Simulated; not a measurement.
A nudged elastic band was laid between two geometries of FH3Si (5 atoms, charge 0, multiplicity 1).

These are results of RKS PBE-D4/def2-SVP, not measurements.

```
movable images  : 7
climbing image  : yes
spring          : 5.0 eV/Å²
optimiser       : quadratic models (default)
start path      : through a guess of the saddle point
force threshold : 0.03 eV/Å
iteration limit : 60
end points      : relaxed
```

Initial state:

```xyz
5
Properties=species:S:1:pos:R:3
Si 0.247 0.000 0.138
F 0.313 0.000 1.775
H 1.648 0.000 -0.401
H -0.482 1.231 -0.316
H -0.482 -1.231 -0.316
```

Final state:

```xyz
5
Properties=species:S:1:pos:R:3
Si 0.067 0.000 -0.683
F 1.078 0.000 1.274
H 1.885 0.000 0.770
H -0.894 1.118 -0.241
H -0.894 -1.118 -0.241
```

(1) Which bonds break or form, and what moves?

(2) What energy profile does the band end with?

(3) What is the geometry of the highest image?

(4) What are the harmonic wavenumbers there?

The band took 7 iterations and of the order of 19 core-seconds.

Answers

(1) Bonds broken: Si1–H3. Bonds formed: F2–H3. FH3Si becomes FH + H2Si.

(2) The run converged. The highest image is number 6 of 0 to 8, 74.8 kcal/mol above the first end and 2.9 kcal/mol above the last; the last end lies 71.9 kcal/mol above the first. A vibrational analysis at the climbing image gives one clearly imaginary mode, 854i cm⁻¹: a first-order saddle point. The orbitals stay closed-shell, which can raise the energy where a bond breaks towards radicals; this wasn't checked here.

```tsv
image	path coordinate (Å)	energy (kcal/mol)	Si1–H3 (Å)	F2–H3 (Å)
0	0.00	0.0	1.50	2.55
1	0.24	2.5	1.50	2.36
2	0.47	11.1	1.50	2.13
3	0.71	27.2	1.50	1.87
4	0.95	49.1	1.52	1.61
5	1.19	68.1	1.58	1.37
6	1.42	74.8	1.71	1.14
7	1.70	72.6	2.00	0.98
8	1.98	71.9	2.33	0.95
```

(3) 
```xyz
5
Properties=species:S:1:pos:R:3
Si 0.183 0.000 -0.421
F 0.989 0.000 1.421
H 1.630 -0.001 0.484
H -0.778 1.172 -0.303
H -0.780 -1.171 -0.302
```

(4) 854i, 436, 538, 644, 784, 1001, 1882, 2078, 2096 cm⁻¹.

Time of the run: 19 s on 1 thread of Intel(R) Xeon(R) 6975P-C (Granite Rapids), on a shared host, peak memory 0.11 GiB.
